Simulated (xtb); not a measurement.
HBe, doublet, geometry from GFN2-xTB of the parent state (such geometries of metal compounds can be far from the true shape).

xtb was given this input:
```
$ xtb mol.xyz --gfn 1 --chrg 0 --uhf 1 --json

# file mol.xyz
2

Be    -0.00000000    -0.00000000    -0.27954677
H      0.00000000     0.00000000     1.11818707
```

Question: What does this run give for the partial charges in atom order, dipole moment?

Answer: 
```json
{
  "partial_charges_in_atom_order": "Be1 0.20, H2 -0.20",
  "dipole_moment": "1.31 D"
}
```
